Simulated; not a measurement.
# One shape, several levels: C3H3NO (isoxazole)

We compute a comparison of 6 runs (HF/def2-SVP, BLYP/def2-SVP, PBE0/def2-SVP, SVWN5/def2-SVP, CCSD/def2-SVP, CCSD(T)/def2-SVP) of C3H3NO (isoxazole). 

The results are computed with an electronic-structure code.

70 further runs of the same task are left out: 70 set aside as unsound or not needed.

### Step 1. Starting point

C3H3NO has 8 atoms, charge 0, and is taken as a singlet. As SMILES, `c1cnoc1`. The C2–H7 distance was set to 1.944 Å, away from the relaxed value. At this shape a bond of the SMILES string is far longer than usual.

Bond lengths: C1–C2 1.416 Å, C2–N3 1.302 Å, N3–O4 1.373 Å, C1–C5 1.352 Å, O4–C5 1.333 Å, C1–H6 1.076 Å, C5–H8 1.079 Å. Angles: C1–C2–N3 112.0°, C2–C1–C5 102.7°, C2–N3–O4 105.7°, N3–O4–C5 109.2°, C1–C5–O4 110.4°, C2–C1–H6 128.9°, C5–C1–H6 128.4°, C1–C5–H8 133.5°, O4–C5–H8 116.1°.

### Step 2. A single-point energy at HF/def2-SVP (run 1)

File input.yaml:

```yaml
basis:
  gaussian:
    orbitals: def2-SVP
crystal:
  periodic: [false, false, false]
  atoms:
    - {symbol: C, position_ang: [-1.026220, 0.209834, -0.082049]}
    - {symbol: C, position_ang: [0.352730, -0.109846, -0.067159]}
    - {symbol: "N", position_ang: [0.742100, -0.645786, -1.188399]}
    - {symbol: O, position_ang: [-0.375860, -0.696486, -1.982989]}
    - {symbol: C, position_ang: [-1.411160, -0.187796, -1.315619]}
    - {symbol: H, position_ang: [-1.624360, 0.657824, 0.692601]}
    - {symbol: H, position_ang: [1.652480, 0.146850, 1.356160]}
    - {symbol: H, position_ang: [-2.353330, -0.173206, -1.840599]}
magnetization:
  spin_polarized: false
  initial_magnetization: 0
hamiltonian:
  xc: hf
accuracy: high
output:
  orbitals: {seedname: orbitals}
```

Started as:

```sh
$ dft run input.yaml --threads 1 --pin off --max-ram 3480MiB --events-out events.jsonl --progress --plain --runs-dir runs
```

Log:

```text
Warning: RAYON_NUM_THREADS=1 ignored (pool sized by the plan → 1); use --threads N
Functional definition: HF
  name "HF"
  exchange = exact_x
  correlation = 0
2049 factors; integrals over basis functions are off by at most 3.3e-9 eV
mean field evaluation 1: about -6643.5515 eV, gradient 2.6e1 eV
mean field evaluation 2: about -6643.7526 eV, gradient 2.6e1 eV
mean field evaluation 4: about -6645.9609 eV, gradient 4.1e0 eV
mean field evaluation 8: about -6646.0187 eV, gradient 2.0e-1 eV
mean field evaluation 16: about -6646.0191 eV, gradient 1.4e-8 eV
mean field -6646.01911894 eV, -244.2366977875 hartree, gradient 1.4e-8 eV, S^2 0.000000; 0 other end points of the search recorded, 0 dependent functions left out
reference -6646.01911894 eV, -244.2366977875 hartree; 18, 18 occupied and 67, 67 virtual orbitals, 2049 factors
Total energy: -6646.01911894 eV, -244.2366977875 hartree
```

Run time: 1.5 s. Hardware: 1 thread of Intel Xeon 6975P-C (Granite Rapids), shared host; peak memory 0.25 GiB.

### Step 3. A single-point energy at BLYP/def2-SVP (run 2)

File run.yaml:

```yaml
crystal:
  periodic: [false, false, false]
  atoms:
    - {symbol: C, position_ang: [-1.026220, 0.209834, -0.082049]}
    - {symbol: C, position_ang: [0.352730, -0.109846, -0.067159]}
    - {symbol: "N", position_ang: [0.742100, -0.645786, -1.188399]}
    - {symbol: O, position_ang: [-0.375860, -0.696486, -1.982989]}
    - {symbol: C, position_ang: [-1.411160, -0.187796, -1.315619]}
    - {symbol: H, position_ang: [-1.624360, 0.657824, 0.692601]}
    - {symbol: H, position_ang: [1.652480, 0.146850, 1.356160]}
    - {symbol: H, position_ang: [-2.353330, -0.173206, -1.840599]}
basis:
  gaussian: {orbitals: def2-SVP}
hamiltonian: {xc: {name: BLYP}}
accuracy: high
output: {orbitals: {seedname: orbitals}}
```

Started as:

```sh
$ dft run run.yaml --threads 1 --pin off --max-ram 3480MiB --events-out events.jsonl --progress --plain --runs-dir runs
```

Log:

```text
Warning: RAYON_NUM_THREADS=1 ignored (pool sized by the plan → 1); use --threads N
Functional definition: BLYP
  name "BLYP"
  parameter beta = 0.0042
  parameter a = 0.04918
  parameter b = 0.132
  parameter c = 0.2533
  parameter d = 0.349
  exchange = b88_x(beta = beta)
  correlation = lyp_c(a = a, b = b, c = c, d = d)
2049 factors; integrals over basis functions are off by at most 3.3e-9 eV
mean field evaluation 1: about -6675.8437 eV, gradient 5.4e1 eV
mean field evaluation 2: about -6657.6264 eV, gradient 9.0e1 eV
mean field evaluation 4: about -6684.2591 eV, gradient 1.5e1 eV
mean field evaluation 8: about -6684.7426 eV, gradient 3.1e-1 eV
mean field evaluation 16: about -6684.7350 eV, gradient 2.7e-4 eV
mean field -6684.73502271 eV, -245.6594810086 hartree, gradient 4.9e-8 eV, S^2 0.000000; 0 other end points of the search recorded, 0 dependent functions left out
reference -6684.73507199 eV, -245.6594828194 hartree; 18, 18 occupied and 67, 67 virtual orbitals, 2049 factors
Total energy: -6684.73507199 eV, -245.6594828194 hartree
```

Wall time 2.8 s (1 thread of Intel Xeon 6975P-C (Granite Rapids), shared host); peak memory 0.24 GiB.

Runs 3 to 5 aren't shown in full; the table further down has their settings and results.

### Step 4. The energy at CCSD(T)/def2-SVP (run 6)

File job.yaml:

```yaml
crystal:
  periodic: [false, false, false]
  atoms:
    - {symbol: C, position_ang: [-1.026220, 0.209834, -0.082049]}
    - {symbol: C, position_ang: [0.352730, -0.109846, -0.067159]}
    - {symbol: "N", position_ang: [0.742100, -0.645786, -1.188399]}
    - {symbol: O, position_ang: [-0.375860, -0.696486, -1.982989]}
    - {symbol: C, position_ang: [-1.411160, -0.187796, -1.315619]}
    - {symbol: H, position_ang: [-1.624360, 0.657824, 0.692601]}
    - {symbol: H, position_ang: [1.652480, 0.146850, 1.356160]}
    - {symbol: H, position_ang: [-2.353330, -0.173206, -1.840599]}
basis:
  gaussian:
    orbitals: def2-SVP
scf:
  omitted_lower_state_checks: [cluster_reference, increment]
correlation:
  method: ccsd_t
  frozen_orbitals: {C: 1, H: 0, "N": 1, O: 1}
accuracy: high
```

Started as:

```sh
$ dft run job.yaml --threads 1 --pin off --max-ram 3480MiB --events-out events.jsonl --progress --plain --runs-dir runs
```

Log:

```text
Warning: RAYON_NUM_THREADS=1 ignored (pool sized by the plan → 1); use --threads N
[... 12 lines left out ...]
5 core orbitals not correlated: weight in the atoms' cores, before any rotation towards them, 1.000 or more for the frozen orbitals, at most 0.000 for the correlated occupied ones
[... 28 lines left out ...]
Total energy: -6668.31078865 eV, -245.0559015393 hartree
Checks for a lower state left out: cluster_reference, increment
```

Wall time 14 s (1 thread of Intel Xeon 6975P-C (Granite Rapids), shared host); peak memory 0.56 GiB.

### Step 5. All runs side by side

```tsv
run	level	frozen core orbitals	energy (Eh)	HOMO energy (eV)	LUMO energy (eV)	HOMO–LUMO gap (eV)	wall time
1	HF/def2-SVP	–	-244.236698	-10.47	1.05	11.52	1.5 s
2	BLYP/def2-SVP	–	-245.659483	-6.65	-3.39	3.26	2.8 s
3	PBE0/def2-SVP	–	-245.436985	-8.04	-2.58	5.46	3.6 s
4	SVWN5/def2-SVP	–	-243.708696	-7.01	-3.52	3.50	1.9 s
5	CCSD/def2-SVP	5	-245.020012	–	–	–	11 s
6	CCSD(T)/def2-SVP	5	-245.055902	–	–	–	14 s
```

### Step 6. Outcome

| quantity | value |
| --- | --- |
| run 6: total energy | -245.05590 Eh |
| run 6: correlation energy (5 core orbitals frozen) | -819.2 mEh |
| run 6: (T) correction | -35.89 mEh |
| run 6: T1 diagnostic | 0.017 |

Below the HF energy at the same shape and in the same basis (def2-SVP): CCSD -783.3 mEh; CCSD(T) -819.2 mEh. Over runs 1, 2, 3, 4 the HOMO–LUMO gap runs from 3.26 eV (BLYP/def2-SVP) to 11.52 eV (HF/def2-SVP). Exact exchange widens orbital gaps. Totals of different functionals can't be ranked against each other. In runs 5, 6 the log says that unrestricted orbitals would lower the reference, so the values rest on an unstable closed-shell determinant (other closed-shell runs at this shape may share the fault). In runs 1, 2, 3, 4, 5, 6 a closed-shell determinant meets a far-stretched bond, which it describes badly. All runs together took 34 s, the longest 14 s.
